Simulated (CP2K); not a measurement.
# HS− (hydrosulfide): IPEA1-xTB

Aim: the energy change on altering one bond length of HS− (hydrosulfide) at IPEA1-xTB, from 2 runs. 

Program for the calculation: CP2K 2026.2.

3 further runs of the same task are left out: 3 that didn't finish.

## Step 1: Starting point

HS− has 2 atoms, charge -1, and is taken as a singlet. As SMILES, `[SH-]`. The shape is that of a PBE0-D4/def2-TZVPD optimisation.

Bond lengths: S1–H2 1.346 Å.

## Step 2: Energy and forces at IPEA1-xTB

Input file calc.inp:

```
&GLOBAL
 PROJECT_NAME calc
 RUN_TYPE ENERGY_FORCE
 PRINT_LEVEL MEDIUM
&END GLOBAL

&FORCE_EVAL
 METHOD Quickstep
 &DFT
  CHARGE -1
  MULTIPLICITY 1
  &QS
   METHOD XTB
   EPS_DEFAULT 1.0E-10
   &XTB
    GFN_TYPE TBLITE
    &TBLITE
     METHOD IPEA1
    &END TBLITE
    CHECK_ATOMIC_CHARGES F
   &END XTB
  &END QS
  &POISSON
   PERIODIC NONE
   POISSON_SOLVER ANALYTIC
  &END POISSON
  &SCF
   SCF_GUESS ATOMIC
   EPS_SCF 1.0E-06
   MAX_SCF 150
   ADDED_MOS 4
   &DIAGONALIZATION
    ALGORITHM STANDARD
   &END DIAGONALIZATION
   &MIXING
    METHOD DIRECT_P_MIXING
    ALPHA 0.4
   &END MIXING
   &SMEAR ON
    METHOD FERMI_DIRAC
    ELECTRONIC_TEMPERATURE [K] 300
   &END SMEAR
  &END SCF
  &PRINT
   &MOMENTS
    PERIODIC F
    REFERENCE COM
    MAX_MOMENT 1
   &END MOMENTS
   &MO ON
    ENERGIES T
    OCCUPATION_NUMBERS T
    NDIGITS 6
    &EACH
     QS_SCF 0
    &END EACH
    ADD_LAST NUMERIC
   &END MO
   &HIRSHFELD OFF
   &END HIRSHFELD
  &END PRINT
 &END DFT
 &SUBSYS
  &CELL
   ABC [angstrom] 17.1 16.4 16.6
   PERIODIC NONE
  &END CELL
  &COORD
   SCALED T
   S    0.53360819   0.48854268   0.51780120
   H    0.46639181   0.51145732   0.48219880
  &END COORD
 &END SUBSYS
 &PRINT
  &FORCES ON
  &END FORCES
 &END PRINT
&END FORCE_EVAL
```

Started as:

```
$ OMP_NUM_THREADS=1 cp2k.psmp calc.inp > calc.out
```

The program printed, shortened:

```text
CP2K| version string:                                       CP2K version 2026.2
[...]
 GLOBAL| Method name                                                        CP2K
[...]
 GLOBAL| Run type                                                   ENERGY_FORCE
[...]
                             - Atoms:                                          2
[...]
                             - Spherical basis functions:                     11
[...]
 Number of electrons:                                                          8
[...]
  *** SCF run converged in     7 steps ***
[...]
  Fermi energy:                                                 0.04188628565670
[...]
 TB_DIPOLE| Moment [Debye]         -0.54616454       0.17857027      -0.28082750
 TB_DIPOLE| Derivative [a.u.]       0.00000000       0.00000000       0.00000000
[...]
 ENERGY| Total FORCE_EVAL ( QS ) energy [hartree]             -4.516547569477592
 FORCES| Atomic forces [hartree/bohr]
 FORCES|   Atom     x               y               z               |f|
 FORCES|      1 -1.75069801E-02  5.72396401E-03 -9.00175878E-03   2.05009701E-02
 FORCES|      2  1.75069801E-02 -5.72396401E-03  9.00175878E-03   2.05009701E-02
 FORCES| Sum     0.00000000E+00  0.00000000E+00  0.00000000E+00
 FORCES| Total atomic force                                       0.00000000E+00
[...]
```

Run time: 0.18 s. Hardware: 1 thread of Arm Neoverse V2, shared host.

## Step 3: The distorted shape, same level

Input file mol.inp:

```
&GLOBAL
  PROJECT mol
  RUN_TYPE ENERGY_FORCE
  PRINT_LEVEL MEDIUM
&END
&FORCE_EVAL
  METHOD Quickstep
  &DFT
    CHARGE -1
    &QS
      METHOD XTB
      EPS_DEFAULT 1.0E-10
      &XTB
        GFN_TYPE TBLITE
        &TBLITE
          METHOD IPEA1
        &END
        CHECK_ATOMIC_CHARGES F
      &END
    &END
    &POISSON
      PERIODIC NONE
      POISSON_SOLVER ANALYTIC
    &END
    &SCF
      SCF_GUESS ATOMIC
      EPS_SCF 1.0E-06
      MAX_SCF 150
      ADDED_MOS 4
      &DIAGONALIZATION
        ALGORITHM STANDARD
      &END
      &MIXING
        METHOD DIRECT_P_MIXING
        ALPHA 0.4
      &END
      &SMEAR ON
        METHOD FERMI_DIRAC
        ELECTRONIC_TEMPERATURE [K] 300
      &END
    &END
    &PRINT
      &MOMENTS
        PERIODIC F
        REFERENCE COM
        MAX_MOMENT 1
      &END
      &MO ON
        ENERGIES T
        OCCUPATION_NUMBERS T
        NDIGITS 6
        &EACH
          QS_SCF 0
        &END
        ADD_LAST NUMERIC
      &END
      &HIRSHFELD OFF
      &END
    &END
  &END
  &SUBSYS
    &CELL
      ABC 17 16.3 16.5
      PERIODIC NONE
    &END
    &COORD
      SCALED T
      S    0.53042603   0.48962491   0.51611858
      H    0.46957397   0.51037509   0.48388142
    &END
  &END
  # extra output
  &PRINT
    &FORCES ON
    &END
  &END
&END
```

Started as:

```
$ OMP_NUM_THREADS=1 cp2k.psmp -i mol.inp -o mol.out
```

The program printed, shortened:

```text
CP2K| version string:                                       CP2K version 2026.2
[...]
 GLOBAL| Method name                                                        CP2K
[...]
 GLOBAL| Run type                                                   ENERGY_FORCE
[...]
                             - Atoms:                                          2
[...]
                             - Spherical basis functions:                     11
[...]
 Number of electrons:                                                          8
[...]
  *** SCF run converged in     7 steps ***
[...]
  Fermi energy:                                                 0.04550216189942
[...]
 TB_DIPOLE| Moment [Debye]         -0.69444304       0.22705020      -0.35706982
 TB_DIPOLE| Derivative [a.u.]       0.00000000       0.00000000       0.00000000
[...]
 ENERGY| Total FORCE_EVAL ( QS ) energy [hartree]             -4.510019653326496
 FORCES| Atomic forces [hartree/bohr]
 FORCES|   Atom     x               y               z               |f|
 FORCES|      1  7.43963325E-02 -2.43241007E-02  3.82532237E-02   8.71193738E-02
 FORCES|      2 -7.43963325E-02  2.43241007E-02 -3.82532237E-02   8.71193738E-02
 FORCES| Sum    -1.38777878E-17  0.00000000E+00  0.00000000E+00
 FORCES| Total atomic force                                       1.38777878E-17
[...]
```

Wall time 0.18 s (1 thread of Arm Neoverse V2, shared host).

## Step 4: Outcome

At IPEA1-xTB:

| quantity | value |
| --- | --- |
| first shape: total energy | -4.51655 Eh |
| first shape: HOMO energy | -5.09 eV |
| first shape: LUMO energy | 2.05 eV |
| first shape: HOMO–LUMO gap | 7.14 eV |
| first shape: largest force on an atom | 1.054 eV/Å |
| distorted shape: total energy | -4.51002 Eh |
| distorted shape: HOMO energy | -5.22 eV |
| distorted shape: LUMO energy | 2.15 eV |
| distorted shape: HOMO–LUMO gap | 7.37 eV |
| distorted shape: largest force on an atom | 4.480 eV/Å |
| energy change with the S1–H2 bond shortened from 1.346 to 1.211 Å | 0.178 eV |

What this shows: With the S1–H2 bond shortened from 1.346 to 1.211 Å the energy rises by 0.18 eV (4.1 kcal/mol). The first shape isn't relaxed at this level, so the change isn't measured from a minimum. The largest force (first shape) is 1.05 eV/Å: the shape isn't a stationary point for this species at this level.
